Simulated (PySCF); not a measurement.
# C4H7F: core binding energies at several levels of theory

Aim: compute the core binding energies of C4H7F (`CC/C=C\F`) at several levels, and see how far they spread and what each costs.

The runs use PySCF 2.14.0, with density-fitted response routines of our own; the level of theory stands in each step. All values are computed, except where a source is named. Atoms are numbered from 0 throughout.

## Step 1: The starting structure

12 atoms, charge 0, multiplicity 1; geometry from: GFN2-xTB. The atoms were then displaced at random by about 0.01 Å, so the start is not that level's minimum.

Bonds of the start (Å): C0–C1 1.52, C1–C2 1.48, C2–C3 1.36, C3–F4 1.35, C0–H5 1.12, C0–H6 1.07, C0–H7 1.07, C1–H8 1.07, C1–H9 1.10, C2–H10 1.10, C3–H11 1.06.

## Step 2: Relaxing the molecule at PBE0-D3(BJ)/def2-SVP

Job settings and geometry (Å):

```
{"job": {"xc": "PBE0", "basis": "def2-SVP", "d3": "d3bj", "grid": 1, "shake": 0.01, "kind": "geom"}, "charge": 0, "multiplicity": 1}
C     -1.546460    -0.454850     0.022150
C     -0.448550     0.598030    -0.067720
C      0.813270     0.047240     0.473950
C      1.990210    -0.081770    -0.199340
F      2.070610     0.288140    -1.494130
H     -2.495850    -0.004940    -0.371810
H     -1.306050    -1.312680    -0.567210
H     -1.714900    -0.730480     1.043960
H     -0.297590     0.913770    -1.082640
H     -0.727130     1.482530     0.525790
H      0.812390    -0.285330     1.518580
H      2.889740    -0.487930     0.189410
```

Started as:

```
$ OMP_NUM_THREADS=1 python probes_run.py task.json out
```

This one command runs all jobs of the session in turn.

Standard output:

```text
step   0  E = -255.97788573  max force = 0.058877
step   1  E = -255.98268494  max force = 0.013071
step   2  E = -255.98207100  max force = 0.013431
step   3  E = -255.98303458  max force = 0.001911
step   4  E = -255.98295539  max force = 0.002028
step   5  E = -255.98310225  max force = 0.000837
step   6  E = -255.98312525  max force = 0.000183
step   7  E = -255.98313525  max force = 0.000261
optimisation converged
```

Wall time 26 s (1 thread of Arm Neoverse V2, shared host); peak memory 0.43 GiB.

Step by step: (the energy doesn't fall at every step)

```
step  energy from step 0 (eV)  largest force component (eV/Å)
   0                   0.0000                          3.0276
   1                  -0.1306                          0.6721
   2                  -0.1139                          0.6907
   3                  -0.1401                          0.0983
   4                  -0.1380                          0.1043
   5                  -0.1419                          0.0430
   6                  -0.1426                          0.0094
   7                  -0.1428                          0.0134
```

Distances of close pairs at the start and the end, largest changes first:

```
  bond  before (Å)  after (Å)  change (Å)
C3–H11       1.061      1.094      +0.033
 C0–H6       1.068      1.101      +0.032
 C2–C3       1.362      1.330      -0.032
 C0–H7       1.072      1.102      +0.030
 C1–H8       1.074      1.101      +0.027
 C0–H5       1.122      1.101      -0.021
 C1–C2       1.480      1.496      +0.016
 C3–F4       1.349      1.335      -0.014
```

The end geometry stands in the next job.

```
                         at the end point                 value
  point group (found at 0.08 Å tolerance)                    C1
rotational constants (GHz, main isotopes)  11.529, 2.744, 2.490
                        dipole moment (D)                  1.24
```

## Step 3: Core holes by ΔSCF: SCAN, X2C

Job settings and geometry (Å):

```
{"job": {"kind": "xps"}, "charge": 0, "multiplicity": 1}
C     -1.581173    -0.334355     0.128377
C     -0.409202     0.630915    -0.028551
C      0.890044     0.052814     0.434592
C      1.924734    -0.240524    -0.347674
F      1.917332    -0.022542    -1.664859
H     -2.522917     0.128180    -0.204415
H     -1.422002    -1.247015    -0.465785
H     -1.712003    -0.640941     1.178355
H     -0.312856     0.939748    -1.080453
H     -0.617241     1.548954     0.548787
H      1.011716    -0.175346     1.498400
H      2.867988    -0.672951    -0.002157
```

Method: delta-SCF UKS SCAN, pcX-2 on the ionised atom, pcseg-1 elsewhere, spin-free X2C.

Standard output:

```text
ground state, core basis on atom 0 (C), 136 functions
  cycle   1  E = -256.39231056  |g| = 5.34e-01
  cycle   2  E = -256.30880965  |g| = 7.89e-01
  cycle   3  E = -256.45332500  |g| = 1.39e-01
  cycle   4  E = -256.45805615  |g| = 5.65e-02
  cycle   5  E = -256.45875473  |g| = 2.06e-02
  cycle   6  E = -256.45883875  |g| = 5.93e-03
  cycle   7  E = -256.45884608  |g| = 1.37e-03
  cycle   8  E = -256.45884607  |g| = 6.26e-04
  cycle   9  E = -256.45884571  |g| = 9.21e-05
  E(ground) = -256.46238319 Eh
hole in C 1s of atom 0
  cycle   1  E = -245.22002145  |g| = 1.50e+00
  cycle   2  E = -244.57968711  |g| = 1.79e+00
  cycle   3  E = -245.72096875  |g| = 3.58e-01
  cycle   4  E = -245.74280587  |g| = 2.54e-01
  cycle   5  E = -245.77546073  |g| = 7.34e-02
  cycle   6  E = -245.77784879  |g| = 2.48e-02
  cycle   7  E = -245.77811103  |g| = 9.10e-03
  cycle   8  E = -245.77813829  |g| = 5.05e-03
  cycle   9  E = -245.77814904  |g| = 1.10e-03
  cycle  10  E = -245.77815066  |g| = 6.56e-04
  cycle  11  E = -245.77815023  |g| = 2.71e-04
  E(ion) = -245.78098609 Eh   <S^2> = 0.7684   hole on atom = 1.000   binding energy = 290.656 eV
ground state, core basis on atom 1 (C), 136 functions
  cycle   1  E = -256.45962099  |g| = 5.88e-02
  cycle   2  E = -256.45955144  |g| = 2.61e-02
  cycle   3  E = -256.45958096  |g| = 2.37e-02
  cycle   4  E = -256.45970789  |g| = 7.59e-03
  cycle   5  E = -256.45972261  |g| = 3.94e-04
  E(ground) = -256.46340947 Eh
hole in C 1s of atom 1
  cycle   1  E = -245.20816213  |g| = 1.51e+00
  cycle   2  E = -244.47688832  |g| = 1.86e+00
  cycle   3  E = -245.68425125  |g| = 4.27e-01
  cycle   4  E = -245.70933051  |g| = 3.39e-01
  cycle   5  E = -245.76773151  |g| = 6.30e-02
  cycle   6  E = -245.76904926  |g| = 2.79e-02
  cycle   7  E = -245.76933917  |g| = 1.09e-02
  cycle   8  E = -245.76938803  |g| = 3.86e-03
  cycle   9  E = -245.76939867  |g| = 1.45e-03
  cycle  10  E = -245.76940369  |g| = 7.83e-04
  cycle  11  E = -245.76940553  |g| = 4.37e-04
  E(ion) = -245.77232790 Eh   <S^2> = 0.7696   hole on atom = 1.000   binding energy = 290.919 eV
ground state, core basis on atom 2 (C), 136 functions
  cycle   1  E = -256.46064879  |g| = 5.93e-02
  cycle   2  E = -256.46038950  |g| = 3.88e-02
  cycle   3  E = -256.46033481  |g| = 4.11e-02
  cycle   4  E = -256.46074796  |g| = 7.91e-03
  cycle   5  E = -256.46076377  |g| = 2.80e-04
  E(ground) = -256.46486453 Eh
hole in C 1s of atom 2
  cycle   1  E = -245.21261196  |g| = 1.51e+00
  cycle   2  E = -244.30185073  |g| = 1.99e+00
  cycle   3  E = -245.64207432  |g| = 5.95e-01
  cycle   4  E = -245.73811739  |g| = 3.56e-01
  cycle   5  E = -245.78007256  |g| = 9.07e-02
  cycle   6  E = -245.78260894  |g| = 3.80e-02
  cycle   7  E = -245.78333804  |g| = 1.10e-02
  cycle   8  E = -245.78344420  |g| = 6.19e-03
  cycle   9  E = -245.78349236  |g| = 3.23e-03
  cycle  10  E = -245.78352105  |g| = 1.42e-03
  cycle  11  E = -245.78352378  |g| = 4.30e-04
  E(ion) = -245.78708825 Eh   <S^2> = 0.8011   hole on atom = 1.000   binding energy = 290.557 eV
ground state, core basis on atom 3 (C), 136 functions
  cycle   1  E = -256.46396788  |g| = 6.02e-02
  cycle   2  E = -256.46354078  |g| = 4.81e-02
  cycle   3  E = -256.46362633  |g| = 4.40e-02
  cycle   4  E = -256.46410093  |g| = 4.86e-03
  cycle   5  E = -256.46410607  |g| = 8.81e-04
  cycle   6  E = -256.46410513  |g| = 3.32e-04
  E(ground) = -256.46802265 Eh
hole in C 1s of atom 3
  cycle   1  E = -245.14321481  |g| = 1.50e+00
  cycle   2  E = -241.38042723  |g| = 2.75e+00
  cycle   3  E = -245.04262479  |g| = 1.19e+00
  cycle   4  E = -245.59749786  |g| = 5.32e-01
  cycle   5  E = -245.69283621  |g| = 1.97e-01
  cycle   6  E = -245.70788820  |g| = 8.55e-02
  cycle   7  E = -245.71147623  |g| = 1.63e-02
  cycle   8  E = -245.71160337  |g| = 8.09e-03
  cycle   9  E = -245.71164925  |g| = 3.45e-03
  cycle  10  E = -245.71166689  |g| = 1.78e-03
  cycle  11  E = -245.71167382  |g| = 9.08e-04
  cycle  12  E = -245.71167547  |g| = 4.71e-04
  E(ion) = -245.71597886 Eh   <S^2> = 0.7923   hole on atom = 1.000   binding energy = 292.578 eV
ground state, core basis on atom 4 (F), 136 functions
  cycle   1  E = -256.50433912  |g| = 1.19e-01
  cycle   2  E = -256.50321540  |g| = 8.44e-02
  cycle   3  E = -256.50304426  |g| = 8.57e-02
  cycle   4  E = -256.50461302  |g| = 8.99e-03
  cycle   5  E = -256.50463206  |g| = 9.37e-04
  cycle   6  E = -256.50463260  |g| = 3.11e-04
  E(ground) = -256.51036197 Eh
hole in F 1s of atom 4
  cycle   1  E = -230.13929584  |g| = 2.58e+00
  cycle   2  E = -229.77723171  |g| = 2.28e+00
  cycle   3  E = -230.75124492  |g| = 7.17e-01
  cycle   4  E = -230.86132851  |g| = 5.61e-01
  cycle   5  E = -231.03274846  |g| = 4.06e-02
  cycle   6  E = -231.03321902  |g| = 2.15e-02
  cycle   7  E = -231.03342687  |g| = 8.31e-03
  cycle   8  E = -231.03346117  |g| = 1.88e-03
  cycle   9  E = -231.03346317  |g| = 7.03e-04
  cycle  10  E = -231.03346386  |g| = 3.37e-04
  E(ion) = -231.04509255 Eh   <S^2> = 0.7570   hole on atom = 1.000   binding energy = 692.945 eV
```

Run time: 27 s. Hardware: 1 thread of Arm Neoverse V2, shared host; peak memory 0.46 GiB.

The holes in one table. −ε is the ground-state orbital energy:

```
     hole  stands for       environment  ΔSCF (eV)  −ε (eV)   ⟨S²⟩
C1s on C0          C0     methyl carbon     290.66    273.5  0.768
C1s on C1          C1   allylic sp3 CH2     290.92    273.8  0.770
C1s on C2          C2         alkene CH     290.56    273.7  0.801
C1s on C3          C3         alkene CH     292.58    275.7  0.792
F1s on F4          F4  vinylic fluorine     692.95    667.0  0.757
```

## Step 4: X-ray photoelectron lines: B3LYP, X2C

Settings changed since step 3:

```diff
@@ -1,2 +1,2 @@
-{"job": {"kind": "xps"}, "charge": 0, "multiplicity": 1}
+{"job": {"kind": "xps", "xc": "B3LYP"}, "charge": 0, "multiplicity": 1}
 C     -1.581173    -0.334355     0.128377
```

Method: delta-SCF UKS B3LYP, pcX-2 on the ionised atom, pcseg-1 elsewhere, spin-free X2C.

Standard output:

```text
ground state, core basis on atom 0 (C), 136 functions
  cycle   1  E = -256.52165892  |g| = 4.88e-01
  cycle   2  E = -256.47205656  |g| = 6.86e-01
  cycle   3  E = -256.57238790  |g| = 8.52e-02
  cycle   4  E = -256.57393557  |g| = 4.02e-02
  cycle   5  E = -256.57429047  |g| = 1.13e-02
  cycle   6  E = -256.57431575  |g| = 3.72e-03
  cycle   7  E = -256.57431955  |g| = 5.96e-04
  cycle   8  E = -256.57431961  |g| = 1.29e-04
  E(ground) = -256.57403552 Eh
hole in C 1s of atom 0
  cycle   1  E = -245.33840711  |g| = 1.51e+00
  cycle   2  E = -244.85852729  |g| = 1.70e+00
  cycle   3  E = -245.85623310  |g| = 2.74e-01
  cycle   4  E = -245.87930596  |g| = 1.33e-01
  cycle   5  E = -245.88773174  |g| = 3.95e-02
  cycle   6  E = -245.88846987  |g| = 1.05e-02
  cycle   7  E = -245.88852557  |g| = 2.87e-03
  cycle   8  E = -245.88852891  |g| = 1.75e-03
  cycle   9  E = -245.88853054  |g| = 5.00e-04
  E(ion) = -245.88829642 Eh   <S^2> = 0.7599   hole on atom = 1.000   binding energy = 290.774 eV
ground state, core basis on atom 1 (C), 136 functions
  cycle   1  E = -256.57468182  |g| = 4.22e-02
  cycle   2  E = -256.57464832  |g| = 1.79e-02
  cycle   3  E = -256.57463826  |g| = 1.86e-02
  cycle   4  E = -256.57472070  |g| = 3.89e-03
  cycle   5  E = -256.57472461  |g| = 1.78e-04
  E(ground) = -256.57455926 Eh
hole in C 1s of atom 1
  cycle   1  E = -245.32703608  |g| = 1.52e+00
  cycle   2  E = -244.76967609  |g| = 1.77e+00
  cycle   3  E = -245.83433210  |g| = 3.21e-01
  cycle   4  E = -245.85839176  |g| = 2.09e-01
  cycle   5  E = -245.87979916  |g| = 3.56e-02
  cycle   6  E = -245.88033114  |g| = 1.07e-02
  cycle   7  E = -245.88038212  |g| = 3.61e-03
  cycle   8  E = -245.88038823  |g| = 1.47e-03
  cycle   9  E = -245.88038900  |g| = 4.59e-04
  E(ion) = -245.88023441 Eh   <S^2> = 0.7597   hole on atom = 1.000   binding energy = 291.007 eV
ground state, core basis on atom 2 (C), 136 functions
  cycle   1  E = -256.57617291  |g| = 4.32e-02
  cycle   2  E = -256.57613085  |g| = 2.06e-02
  cycle   3  E = -256.57614060  |g| = 1.91e-02
  cycle   4  E = -256.57622502  |g| = 4.45e-03
  cycle   5  E = -256.57622854  |g| = 2.63e-04
  E(ground) = -256.57594963 Eh
hole in C 1s of atom 2
  cycle   1  E = -245.33113224  |g| = 1.52e+00
  cycle   2  E = -244.61560872  |g| = 1.89e+00
  cycle   3  E = -245.81170949  |g| = 4.52e-01
  cycle   4  E = -245.86863893  |g| = 2.62e-01
  cycle   5  E = -245.89185316  |g| = 5.51e-02
  cycle   6  E = -245.89288303  |g| = 1.88e-02
  cycle   7  E = -245.89306577  |g| = 4.58e-03
  cycle   8  E = -245.89308975  |g| = 2.58e-03
  cycle   9  E = -245.89310233  |g| = 1.23e-03
  cycle  10  E = -245.89310777  |g| = 4.71e-04
  E(ion) = -245.89280414 Eh   <S^2> = 0.7714   hole on atom = 1.000   binding energy = 290.703 eV
ground state, core basis on atom 3 (C), 136 functions
  cycle   1  E = -256.57923229  |g| = 4.81e-02
  cycle   2  E = -256.57897600  |g| = 4.30e-02
  cycle   3  E = -256.57928218  |g| = 2.04e-02
  cycle   4  E = -256.57937532  |g| = 5.17e-03
  cycle   5  E = -256.57938084  |g| = 4.24e-04
  E(ground) = -256.57907818 Eh
hole in C 1s of atom 3
  cycle   1  E = -245.26214759  |g| = 1.51e+00
  cycle   2  E = -244.16004108  |g| = 2.11e+00
  cycle   3  E = -245.75077303  |g| = 3.81e-01
  cycle   4  E = -245.79529819  |g| = 2.32e-01
  cycle   5  E = -245.82142814  |g| = 6.17e-02
  cycle   6  E = -245.82274956  |g| = 2.42e-02
  cycle   7  E = -245.82297326  |g| = 4.08e-03
  cycle   8  E = -245.82299899  |g| = 2.10e-03
  cycle   9  E = -245.82300695  |g| = 1.54e-03
  cycle  10  E = -245.82301084  |g| = 5.31e-04
  cycle  11  E = -245.82301059  |g| = 1.94e-04
  E(ion) = -245.82269061 Eh   <S^2> = 0.7716   hole on atom = 1.000   binding energy = 292.696 eV
ground state, core basis on atom 4 (F), 136 functions
  cycle   1  E = -256.62552982  |g| = 8.30e-02
  cycle   2  E = -256.62527490  |g| = 5.27e-02
  cycle   3  E = -256.62541548  |g| = 4.18e-02
  cycle   4  E = -256.62567667  |g| = 4.41e-03
  cycle   5  E = -256.62568044  |g| = 5.62e-04
  cycle   6  E = -256.62568090  |g| = 5.07e-05
  E(ground) = -256.62527164 Eh
hole in F 1s of atom 4
  cycle   1  E = -230.27106293  |g| = 2.60e+00
  cycle   2  E = -230.14473247  |g| = 2.18e+00
  cycle   3  E = -231.05926172  |g| = 4.95e-01
  cycle   4  E = -231.07900453  |g| = 4.23e-01
  cycle   5  E = -231.17147397  |g| = 2.26e-02
  cycle   6  E = -231.17160431  |g| = 1.26e-02
  cycle   7  E = -231.17168386  |g| = 2.44e-03
  cycle   8  E = -231.17168640  |g| = 7.07e-04
  cycle   9  E = -231.17168664  |g| = 2.41e-04
  E(ion) = -231.17129638 Eh   <S^2> = 0.7547   hole on atom = 1.000   binding energy = 692.638 eV
```

It took 26 s on 1 thread of Arm Neoverse V2, shared host; peak memory 0.53 GiB.

The holes in one table. −ε is the ground-state orbital energy:

```
     hole  stands for       environment  ΔSCF (eV)  −ε (eV)   ⟨S²⟩
C1s on C0          C0     methyl carbon     290.77    276.8  0.760
C1s on C1          C1   allylic sp3 CH2     291.01    277.2  0.760
C1s on C2          C2         alkene CH     290.70    277.1  0.771
C1s on C3          C3         alkene CH     292.70    279.1  0.772
F1s on F4          F4  vinylic fluorine     692.64    672.5  0.755
```

## Step 5: Core holes by ΔSCF: PBE0, X2C

Settings changed since step 4:

```diff
@@ -1,2 +1,2 @@
-{"job": {"kind": "xps", "xc": "B3LYP"}, "charge": 0, "multiplicity": 1}
+{"job": {"kind": "xps", "xc": "PBE0"}, "charge": 0, "multiplicity": 1}
 C     -1.581173    -0.334355     0.128377
```

Level: delta-SCF UKS PBE0, pcX-2 on the ionised atom, pcseg-1 elsewhere, spin-free X2C.

Standard output:

```text
ground state, core basis on atom 0 (C), 136 functions
  cycle   1  E = -256.23127267  |g| = 4.43e-01
  cycle   2  E = -256.20152709  |g| = 5.84e-01
  cycle   3  E = -256.27310734  |g| = 6.93e-02
  cycle   4  E = -256.27409829  |g| = 3.36e-02
  cycle   5  E = -256.27434830  |g| = 8.76e-03
  cycle   6  E = -256.27436145  |g| = 3.00e-03
  cycle   7  E = -256.27436445  |g| = 4.15e-04
  E(ground) = -256.27409345 Eh
hole in C 1s of atom 0
  cycle   1  E = -245.06062971  |g| = 1.51e+00
  cycle   2  E = -244.72269757  |g| = 1.57e+00
  cycle   3  E = -245.58133737  |g| = 2.57e-01
  cycle   4  E = -245.60382221  |g| = 1.06e-01
  cycle   5  E = -245.60906949  |g| = 3.29e-02
  cycle   6  E = -245.60958844  |g| = 8.19e-03
  cycle   7  E = -245.60962470  |g| = 2.63e-03
  cycle   8  E = -245.60962993  |g| = 1.69e-03
  cycle   9  E = -245.60963161  |g| = 5.29e-04
  cycle  10  E = -245.60963173  |g| = 1.63e-04
  E(ion) = -245.60940519 Eh   <S^2> = 0.7632   hole on atom = 1.000   binding energy = 290.201 eV
ground state, core basis on atom 1 (C), 136 functions
  cycle   1  E = -256.27540267  |g| = 5.82e-02
  cycle   2  E = -256.27538291  |g| = 1.60e-02
  cycle   3  E = -256.27535608  |g| = 1.92e-02
  cycle   4  E = -256.27544327  |g| = 3.21e-03
  cycle   5  E = -256.27544534  |g| = 1.13e-04
  E(ground) = -256.27525763 Eh
hole in C 1s of atom 1
  cycle   1  E = -245.04855100  |g| = 1.52e+00
  cycle   2  E = -244.63065909  |g| = 1.64e+00
  cycle   3  E = -245.55947190  |g| = 3.03e-01
  cycle   4  E = -245.58518353  |g| = 1.75e-01
  cycle   5  E = -245.60008663  |g| = 3.05e-02
  cycle   6  E = -245.60049188  |g| = 8.51e-03
  cycle   7  E = -245.60052689  |g| = 3.23e-03
  cycle   8  E = -245.60053232  |g| = 1.52e-03
  cycle   9  E = -245.60053490  |g| = 4.93e-04
  E(ion) = -245.60034690 Eh   <S^2> = 0.7628   hole on atom = 1.000   binding energy = 290.479 eV
ground state, core basis on atom 2 (C), 136 functions
  cycle   1  E = -256.27671022  |g| = 5.95e-02
  cycle   2  E = -256.27669350  |g| = 1.88e-02
  cycle   3  E = -256.27670012  |g| = 1.79e-02
  cycle   4  E = -256.27677415  |g| = 3.37e-03
  cycle   5  E = -256.27677630  |g| = 2.04e-04
  E(ground) = -256.27648864 Eh
hole in C 1s of atom 2
  cycle   1  E = -245.05206075  |g| = 1.52e+00
  cycle   2  E = -244.48859306  |g| = 1.76e+00
  cycle   3  E = -245.54099754  |g| = 4.23e-01
  cycle   4  E = -245.59586345  |g| = 2.20e-01
  cycle   5  E = -245.61255655  |g| = 4.61e-02
  cycle   6  E = -245.61331244  |g| = 1.57e-02
  cycle   7  E = -245.61346042  |g| = 4.77e-03
  cycle   8  E = -245.61350165  |g| = 3.03e-03
  cycle   9  E = -245.61352708  |g| = 1.55e-03
  cycle  10  E = -245.61353525  |g| = 5.36e-04
  cycle  11  E = -245.61353502  |g| = 1.59e-04
  E(ion) = -245.61323203 Eh   <S^2> = 0.7817   hole on atom = 1.000   binding energy = 290.162 eV
ground state, core basis on atom 3 (C), 136 functions
  cycle   1  E = -256.27975005  |g| = 6.31e-02
  cycle   2  E = -256.27950808  |g| = 4.20e-02
  cycle   3  E = -256.27970138  |g| = 2.98e-02
  cycle   4  E = -256.27991289  |g| = 4.22e-03
  cycle   5  E = -256.27991628  |g| = 2.71e-04
  E(ground) = -256.27963013 Eh
hole in C 1s of atom 3
  cycle   1  E = -244.98378625  |g| = 1.51e+00
  cycle   2  E = -244.27117166  |g| = 1.88e+00
  cycle   3  E = -245.48675509  |g| = 3.61e-01
  cycle   4  E = -245.53176872  |g| = 1.64e-01
  cycle   5  E = -245.54377525  |g| = 2.91e-02
  cycle   6  E = -245.54422212  |g| = 7.68e-03
  cycle   7  E = -245.54427352  |g| = 5.26e-03
  cycle   8  E = -245.54430948  |g| = 2.33e-03
  cycle   9  E = -245.54432723  |g| = 1.51e-03
  cycle  10  E = -245.54433076  |g| = 5.66e-04
  cycle  11  E = -245.54433107  |g| = 1.86e-04
  E(ion) = -245.54403222 Eh   <S^2> = 0.7822   hole on atom = 1.000   binding energy = 292.130 eV
ground state, core basis on atom 4 (F), 136 functions
  cycle   1  E = -256.32615695  |g| = 1.10e-01
  cycle   2  E = -256.32598195  |g| = 4.81e-02
  cycle   3  E = -256.32597698  |g| = 4.88e-02
  cycle   4  E = -256.32631967  |g| = 2.91e-03
  cycle   5  E = -256.32632160  |g| = 7.55e-04
  cycle   6  E = -256.32632050  |g| = 9.75e-05
  E(ground) = -256.32597915 Eh
hole in F 1s of atom 4
  cycle   1  E = -229.98958154  |g| = 2.60e+00
  cycle   2  E = -229.98369060  |g| = 2.07e+00
  cycle   3  E = -230.80908352  |g| = 4.35e-01
  cycle   4  E = -230.82674403  |g| = 3.60e-01
  cycle   5  E = -230.89302514  |g| = 1.93e-02
  cycle   6  E = -230.89313810  |g| = 9.66e-03
  cycle   7  E = -230.89318489  |g| = 2.02e-03
  cycle   8  E = -230.89318667  |g| = 5.97e-04
  cycle   9  E = -230.89318705  |g| = 2.30e-04
  E(ion) = -230.89284547 Eh   <S^2> = 0.7554   hole on atom = 1.000   binding energy = 692.071 eV
```

Run time: 26 s. Hardware: 1 thread of Arm Neoverse V2, shared host; peak memory 0.52 GiB.

The holes in one table. −ε is the ground-state orbital energy:

```
     hole  stands for       environment  ΔSCF (eV)  −ε (eV)   ⟨S²⟩
C1s on C0          C0     methyl carbon     290.20    278.2  0.763
C1s on C1          C1   allylic sp3 CH2     290.48    278.5  0.763
C1s on C2          C2         alkene CH     290.16    278.5  0.782
C1s on C3          C3         alkene CH     292.13    280.4  0.782
F1s on F4          F4  vinylic fluorine     692.07    674.9  0.755
```

[end of part 1 of 3]
